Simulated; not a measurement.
Reaction: N2H4 (SMILES NN) → N2H3 (SMILES [NH]N, doublet) + H (doublet) (the H-N bond breaks)
Each species at its own B3LYP-D3(BJ)/def2-TZVP minimum.

Property: bond dissociation energy (enthalpy at 298 K, B3LYP-D3(BJ) rigid-rotor harmonic-oscillator terms), in kcal/mol. UHF or UKS for unpaired electrons; spin-orbit terms are left out. CBS(X,Y): correlation extrapolated as X^-3, Hartree-Fock from the larger set (Q,5: extrapolated as (X+1)exp(-9√X)). A bracket is a step between two methods taken in the basis named. Functionals run without relativity, which enters their misses. 'core' is core correlation in cc-pwCVTZ, 'X2C' scalar relativity in cc-pVTZ-DK, both at CCSD(T). Where a partner has so few electrons that a lower coupled-cluster level is exact, that level stands in.

From measured enthalpies of formation at 298 K: 83.0 kcal/mol (Active Thermochemical Tables 1.112 (ions: stationary electron), as tabulated in the package chemicals). The calculations leave out spin-orbit terms.

**Question.** What does PBE/def2-TZVPD give here, and how do the other levels compare?

**Answer.** PBE gives 75.9 kcal/mol, 7.1 kcal/mol below it. Errors of the others: r2SCAN/def2-TZVPD -7.4; B3LYP/def2-TZVPD -5.2; PBE0/def2-TZVPD -6.0; wB97M-V/def2-TZVPD -2.2; CCSD(T)/CBS(cc-pVQZ,cc-pV5Z) + core + X2C -0.5; CCSD(T)/CBS(cc-pVQZ,cc-pV5Z) + [CCSDT(Q) - CCSD(T)]/cc-pVDZ + core + X2C -0.5 kcal/mol. Nearer than PBE: B3LYP/def2-TZVPD, PBE0/def2-TZVPD, wB97M-V/def2-TZVPD, CCSD(T)/CBS(cc-pVQZ,cc-pV5Z) + core + X2C, CCSD(T)/CBS(cc-pVQZ,cc-pV5Z) + [CCSDT(Q) - CCSD(T)]/cc-pVDZ + core + X2C.
